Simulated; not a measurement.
Worked example: the step energy

An elementary step of C$_{2}$H$_{5}$Cl$_{2}$ (charge -1), singlet ([C₂H₅Cl ([CH3][CH2][Cl]) + Cl]⁻ → [C₂H₅Cl ([CH3][CH2][Cl]) + Cl]⁻; Cl–C broken or loosened, C–Cl formed or tightened). “Start” and “end” are the PBE0-D4/def2-TZVPD structures reached by relaxing down either side of its saddle point, with the molecules still in contact.

Program: an electronic-structure code. Basis: def2-TZVPPD and def2-QZVPPD. Cores are frozen in the correlated methods.

Energies in eV:

| quantity | end | start |
| --- | --- | --- |
| Hartree–Fock, triple zeta (X = 3) | -27150.77407 | -27150.77418 |
| Hartree–Fock, quadruple zeta (X = 4) | -27151.53088 | -27151.53099 |
| MP2 correlation, X = 3 | -20.66137 | -20.66122 |
| MP2 correlation, X = 4 | -22.29940 | -22.29925 |
| CCSD(T) correlation, X = 3 | -23.08083 | -23.08063 |

Work out the step energy at the basis limit: extrapolate Hartree–Fock as E(X) = E∞ + A exp(−7.88 √X) and the MP2 correlation as E(X) = E∞ + B X^−2.97 (the exponents that Neese and Valeev fitted for def2-TZVPP and QZVPP, reused here for the diffuse sets), then add CCSD(T) − MP2 in triple zeta.

Each step is linear, so take the differences first (end − start): Hartree–Fock 0.00011 (X = 3) and 0.00011 (X = 4); MP2 correlation -0.00015 and -0.00015; CCSD(T) correlation -0.00020.
Two points give E∞ = E(4) + w [E(4) − E(3)], with w = 1/(exp(7.88 (2 − √3)) − 1) = 0.1377 for Hartree–Fock and w = 1/((4/3)^2.97 − 1) = 0.7407 for the correlation.
Hartree–Fock: 0.00011 + 0.1377 × 0.00000 = 0.0001 eV.
MP2 correlation: -0.00015 + 0.7407 × 0.00000 = -0.0001 eV.
CCSD(T) − MP2: -0.00020 − (-0.00015) = -0.0001 eV.
Sum: 0.0001 + (-0.0001) + (-0.0001) = -0.0001 eV, or 0.00 kcal/mol. Plain CCSD(T) in triple zeta gives -0.0001 eV, so the larger basis shifts the result by 0.0000 eV.

No T1 diagnostic of these runs exceeds 0.017.

Labels in which every atom is bracketed show which atoms are joined, not bond orders.

For scale, one of the runs: CCSD(T)/def2-TZVPPD, 261 basis functions, launched by `dft run in.yaml --threads 4 --pin off --events-out ev --progress --plain --max-ram 9574MiB`. The run took 110 s on 4 CPU threads of a Oxide Virtual Turin-like (shared host), with 6 GiB of host memory at its peak.
